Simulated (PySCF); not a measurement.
Task: Give a PBE0-D3(BJ)/def2-SVP geometry of maleonitrile (`N#C/C=C\C#N`).

Result: 
```
atom  x, y, z in Å
N1     2.072    1.595    0.393
C2     1.442    0.644    0.188
C3     0.701   -0.545   -0.070
C4    -0.644   -0.603   -0.119
C5    -1.501    0.516    0.082
N6    -2.224    1.408    0.241
H7     1.284   -1.455   -0.236
H8    -1.131   -1.560   -0.324
```

Orientation and origin are arbitrary. Atoms count from 1 in this order. The 6 heavy atoms lie in one plane (0.000 Å rms). The C–C distances run from 1.347 Å (C3=C4, drawn double) to 1.424 Å (C4–C5, drawn single), a spread of 0.077 Å.

Bonds between heavy atoms (Å): N1≡C2 1.159, C2–C3 1.424, C3=C4 1.347, C4–C5 1.424, C5≡N6 1.159.

Level of theory: PBE0-D3(BJ)/def2-SVP geometry optimisation, gas phase (PySCF 2.14.0).

Point group: C2v (tolerance 0.08 Å). Not checked by PBE0-D3(BJ)/def2-SVP frequencies.

Cost: the PBE0-D3(BJ)/def2-SVP geometry optimisation behind this (8 atoms in its input) needed 20 s of wall time on one thread (processor not recorded).
